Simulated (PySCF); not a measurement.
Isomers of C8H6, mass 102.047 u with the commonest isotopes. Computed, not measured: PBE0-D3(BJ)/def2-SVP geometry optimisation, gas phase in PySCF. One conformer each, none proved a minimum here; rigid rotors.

Question: Order these by radius of gyration √(Σ m r²/M), smallest first.
A. phenylacetylene (`C#CC1=CC=CC=C1`)
B. `C#CC#CCC#CC`
C. `C#CC(=C=CC)C#C`

Answer: A (2.029 Å), C (2.325 Å), B (2.827 Å).

Question: Order these by rotational constant B, largest first.
A. `C#CC#CCC#CC`
B. `C#Cc1ccccc1` (phenylacetylene)
C. `C#CC(=C=CC)C#C`

Answer: B (1527 MHz), C (1364 MHz), A (691.3 MHz).

Question: Order these by rotational constant C, largest first.
A. `C#CC#CCC#CC`
B. phenylacetylene (`C#Cc1ccccc1`)
C. `C#CC(=C=CC)C#C`

Answer: B (1203 MHz), C (939.4 MHz), A (621.9 MHz).

| SMILES | point group | Ia (u·Å²) | Ib (u·Å²) | Ic (u·Å²) | κ | μa (D) | μb (D) | μc (D) |
| --- | --- | --- | --- | --- | --- | --- | --- | --- |
| C#CC(=C=CC)C#C | Cs | 195.10 | 370.60 | 537.99 | -0.49 | 1.61 | 0.00 | 0.01 |
| C#Cc1ccccc1 | C2v | 88.96 | 330.98 | 419.94 | -0.86 | 0.65 | 0.00 | 0.00 |
| C#CC#CCC#CC | – | 87.90 | 731.05 | 812.64 | -0.97 | 1.26 | 0.09 | 0.00 |

Timing: 3 timed runs behind this (PBE0-D3(BJ)/def2-SVP geometry optimisation; inputs of 14 atoms) needed 24 s to 1.9 min of wall time each, on one thread (processor not recorded).
